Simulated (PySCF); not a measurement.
**doublet C2H2S+ at 3 levels**

Wanted: a comparison of 3 runs (UBLYP/def2-TZVP, UPBE/def2-TZVP, UCCSD(T)/def2-TZVP) of doublet C2H2S+. Input form: a Python script.

The results are computed with PySCF 2.14.0.

### Step 1. The structure to begin with

The species is C2H2S+ (5 atoms), meant as a doublet with charge +1. As SMILES of the parent species, `C=C=S`. Geometry: relaxed at PBE0-D4/def2-TZVP. That shape belongs to the parent species and isn't relaxed for this state.

Bond lengths: C1–C2 1.303 Å, C2–S3 1.551 Å, C1–H4 1.084 Å, C1–H5 1.084 Å. Angles: C1–C2–S3 180.0°, C2–C1–H4 120.5°, C2–C1–H5 120.5°, H4–C1–H5 118.9°.

### Step 2. The energy at UBLYP/def2-TZVP (run 1)

File run.py:

```python
from pyscf import gto, dft

mol = gto.M(
    atom='''
C    0.548210  -0.249340   0.104130
C   -0.620590   0.282310  -0.117960
S   -2.011740   0.915010  -0.382210
H    1.399960   0.016540  -0.510810
H    0.684170  -0.964520   0.906870
''',
    charge=1,
    basis='def2-tzvp',
    max_memory=1860,
    spin=1,
    verbose=4,
)

mf = dft.UKS(mol, xc='blyp')
mf.grids.level = 5
mf.conv_tol = 1e-10
mf.kernel()
if not mf.converged:
    mf = mf.newton().run(mf.mo_coeff, mf.mo_occ)

energy = mf.e_tot
print('Final energy', energy)
```

Run with:

```
OMP_NUM_THREADS=1 python run.py
```

Log:

```text
PySCF version 2.14.0

[INPUT] num. atoms = 5
[INPUT] num. electrons = 29
[INPUT] charge = 1
[INPUT] spin (= nelec alpha-beta = 2S) = 1
[INPUT] symmetry False subgroup None
[INPUT] Mole.unit = angstrom
[INPUT] Symbol           X                Y                Z      unit          X                Y                Z       unit  Magmom
[INPUT]  1 C      0.548210000000  -0.249340000000   0.104130000000 AA    1.035966758748  -0.471184311899   0.196777181351 Bohr   0.0
[INPUT]  2 C     -0.620590000000   0.282310000000  -0.117960000000 AA   -1.172745135644   0.533488582226  -0.222912093654 Bohr   0.0
[INPUT]  3 S     -2.011740000000   0.915010000000  -0.382210000000 AA   -3.801637633833   1.729118301238  -0.722272222070 Bohr   0.0
[INPUT]  4 H      1.399960000000   0.016540000000  -0.510810000000 AA    2.645540985346   0.031256070100  -0.965291001689 Bohr   0.0
[INPUT]  5 H      0.684170000000  -0.964520000000   0.906870000000 AA    1.292893922644  -1.822678641665   1.713735930584 Bohr   0.0

[... 43 lines left out ...]
WARN: HOMO -0.249416627414618 >= LUMO -0.249416627414625
[... 54 lines left out ...]
converged SCF energy = -475.253922838345  <S^2> = 0.7593279  2S+1 = 2.0093063
Final energy -475.25392283834475
```

Wall time 28 s (1 thread of Arm Neoverse V2, shared host); peak memory 0.58 GiB.

### Step 3. The energy at UPBE/def2-TZVP (run 2)

File mol.xyz:

```xyz
5

C      0.548210    -0.249340     0.104130
C     -0.620590     0.282310    -0.117960
S     -2.011740     0.915010    -0.382210
H      1.399960     0.016540    -0.510810
H      0.684170    -0.964520     0.906870
```

File job.py:

```python
from pyscf import gto, dft

mol = gto.M(
    atom='mol.xyz',
    charge=1,
    verbose=4,
    spin=1,
    max_memory=1860,
    basis='def2-tzvp',
)

myscf = dft.UKS(mol)
myscf.xc = 'pbe'
myscf.grids.level = 5
myscf.conv_tol = 1e-10
myscf.kernel()
if not myscf.converged:
    myscf = myscf.newton().run(myscf.mo_coeff, myscf.mo_occ)

energy = myscf.e_tot
print('E(%s) = %.9f' % ('PBE', energy))
```

Run with:

```
OMP_NUM_THREADS=1 python job.py
```

Log:

```text
PySCF version 2.14.0

[INPUT] num. atoms = 5
[INPUT] num. electrons = 29
[INPUT] charge = 1
[INPUT] spin (= nelec alpha-beta = 2S) = 1
[INPUT] symmetry False subgroup None
[INPUT] Mole.unit = angstrom
[INPUT] Symbol           X                Y                Z      unit          X                Y                Z       unit  Magmom
[INPUT]  1 C      0.548210000000  -0.249340000000   0.104130000000 AA    1.035966758748  -0.471184311899   0.196777181351 Bohr   0.0
[INPUT]  2 C     -0.620590000000   0.282310000000  -0.117960000000 AA   -1.172745135644   0.533488582226  -0.222912093654 Bohr   0.0
[INPUT]  3 S     -2.011740000000   0.915010000000  -0.382210000000 AA   -3.801637633833   1.729118301238  -0.722272222070 Bohr   0.0
[INPUT]  4 H      1.399960000000   0.016540000000  -0.510810000000 AA    2.645540985346   0.031256070100  -0.965291001689 Bohr   0.0
[INPUT]  5 H      0.684170000000  -0.964520000000   0.906870000000 AA    1.292893922644  -1.822678641665   1.713735930584 Bohr   0.0

[... 44 lines left out ...]
WARN: HOMO -0.257042053491425 >= LUMO -0.257042053491432
[... 54 lines left out ...]
converged SCF energy = -475.002406155658  <S^2> = 0.7611633  2S+1 = 2.0111323
E(PBE) = -475.002406156
```

It took 28 s on 1 thread of Arm Neoverse V2, shared host; peak memory 0.58 GiB.

### Step 4. The energy at UCCSD(T)/def2-TZVP (run 3)

File start.xyz:

```xyz
5

C      0.548210    -0.249340     0.104130
C     -0.620590     0.282310    -0.117960
S     -2.011740     0.915010    -0.382210
H      1.399960     0.016540    -0.510810
H      0.684170    -0.964520     0.906870
```

File input.py:

```python
from pyscf import gto, scf, cc

mol = gto.M(
    atom='start.xyz',
    max_memory=1860,
    verbose=3,
    charge=1,
    spin=1,
    basis='def2-tzvp',
)

mf = scf.UHF(mol)
mf.conv_tol = 1e-10
mf.kernel()
if not mf.converged:
    mf = mf.newton().run(mf.mo_coeff, mf.mo_occ)

mycc = cc.CCSD(mf, frozen=7)
mycc.kernel()
e_t = mycc.ccsd_t()
etot = mycc.e_tot + e_t
print('E(%s) = %.9f' % ('CCSD(T)', etot))
```

Run with:

```
OMP_NUM_THREADS=1 python input.py
```

Log:

```text
converged SCF energy = -474.136385692663  <S^2> = 1.0193166  2S+1 = 2.253279
E(UCCSD) = -474.5902776460761  E_corr = -0.4538919534134555
UCCSD(T) correction = -0.0249017058709803
E(CCSD(T)) = -474.615179352
```

Run time: 3.7 min. Hardware: 1 thread of Arm Neoverse V2, shared host; peak memory 5.3 GiB.

### Step 5. All runs side by side

```csv
run,level,integration grid,frozen core orbitals,energy (Eh),HOMO energy (eV),LUMO energy (eV),⟨S²⟩,wall time
1,UBLYP/def2-TZVP,5,–,-475.253923,-13.23,-12.04,0.759,28 s
2,UPBE/def2-TZVP,5,–,-475.002406,-13.47,-12.16,0.761,28 s
3,UCCSD(T)/def2-TZVP,–,7,-474.615179,-17.90,-6.49,1.019,3.7 min
```

### Step 6. What came out

```
                                                         quantity          value
                                              run 3: total energy  -474.61518 Eh
run 3: HOMO energy (Hartree–Fock orbitals) (highest over α and β)      -17.90 eV
 run 3: LUMO energy (Hartree–Fock orbitals) (lowest over α and β)       -6.49 eV
               run 3: correlation energy (7 core orbitals frozen)     -478.8 mEh
                                            run 3: (T) correction     -24.90 mEh
                         run 3: ⟨S²⟩ of the reference determinant          1.019
                                             run 3: T1 diagnostic          0.042
```

In words: Totals of different functionals can't be ranked against each other. Spin contamination of the reference: run 3 ⟨S²⟩ = 1.02. All runs together took 4.6 min, the longest 3.7 min.
